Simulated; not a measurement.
`C#CC(C)F` + CH₃SH → `C#CSC` + `CCF`  (substitution at a C–C bond)

Gas-phase electronic energies from the program, PBE0-D4/def2-TZVP geometries. CCSD(T)/CBS is the MP2 limit (def2-TZVPP, def2-QZVPP) plus CCSD(T) − MP2 in def2-TZVPP, frozen cores. This one scheme is used for every species. DFT in def2-TZVPP. B3LYP here is the variant with VWN-RPA as its local correlation; programs differ in this.

`C#CC(C)F`:

Cartesian coordinates in Å:
```
C -0.728 -0.958 -1.950
C -0.615 -0.332 -0.933
C -0.463 0.401 0.318
C 0.885 0.175 0.965
F -0.627 1.760 0.081
H -0.832 -1.506 -2.856
H -1.268 0.106 1.001
H 0.949 0.751 1.889
H 1.016 -0.884 1.196
H 1.682 0.487 0.290
```

CH₃SH:

Z-matrix (Å, degrees):
```
C
S 1 1.806
H 1 1.089 2 111.5
H 1 1.089 2 111.5 3 -123.8
H 1 1.090 2 106.2 3 118.1
H 2 1.342 1 97.1 3 61.9
```

`C#CSC`:

Cartesian coordinates in Å:
```
C -0.210 -2.227 0.410
C 0.150 -1.102 0.647
S 0.682 0.436 1.040
C 0.061 1.376 -0.373
H -0.529 -3.220 0.199
H 0.506 1.011 -1.298
H -1.025 1.317 -0.422
H 0.365 2.409 -0.203
```

`CCF`:

Z-matrix (Å, degrees):
```
C
C 1 1.504
H 1 1.092 2 110.8
H 1 1.093 2 109.9 3 119.7
H 1 1.091 2 110.8 3 -120.6
F 2 1.386 1 110.1 3 60.3
H 2 1.094 1 111.6 3 179.4
H 2 1.094 1 111.6 3 -58.8
```

Q: Is it downhill or uphill in electronic energy at CCSD(T)/CBS, and by how much? (Best estimate.)

A: The calculation gave: Uphill: ΔE = +4.2 kJ/mol.

Q: What do these levels give: LDA (SPW92), B3LYP-D4, revPBE, BLYP, CCSD/def2-SVP, SCS-MP2/def2-QZVPP? (Estimate.)

A: Computed: LDA (SPW92) -0.8, B3LYP-D4 -1.7, revPBE -6.8, BLYP -4.6, CCSD/def2-SVP 15.1, SCS-MP2/def2-QZVPP 2.0 kJ/mol.

Largest T1 diagnostic among the species: 0.012.

In def2-TZVPP, CCSD(T) changes the Hartree–Fock value by −3.4 kJ/mol (the triples alone add −2.3 kJ/mol) and MP2 changes it by −8.4 kJ/mol. Leaving LDA and LC-ωPBE aside and taking each functional with its dispersion term where it has one, the values, not all of them listed here, spread over 11.2 kJ/mol, from revPBE-D4 to ωB97M-V. LDA lies +4.4 kJ/mol from PBE without D4.

Wall-clock times of runs on species here (6 to 10 atoms): CCSD(T)/def2-SVP single point (4 runs), 0.2 to 7.5 s each on 2 to 4 threads; PBE0-D4/def2-TZVPP single point (4 runs), 0.35 to 3.9 s each on 2 to 4 threads; B3LYP-D4/def2-TZVPP single point (4 runs), 0.5 to 7 s each on 2 to 4 threads; wB97M-V/def2-TZVPP single point (4 runs), 1.1 to 16 s each on 2 to 4 threads; MP2/def2-QZVPP single point (3 runs), 10 to 34 s each on 2 threads; PBE0-D4/def2-TZVP vibrational analysis (4 runs), 7.5 s to 3.2 min each on 2 to 4 threads. They ran on Arm Neoverse V1 or Intel Xeon 6975P-C (where recorded). Some hosts were shared with other jobs. The program was a development build.
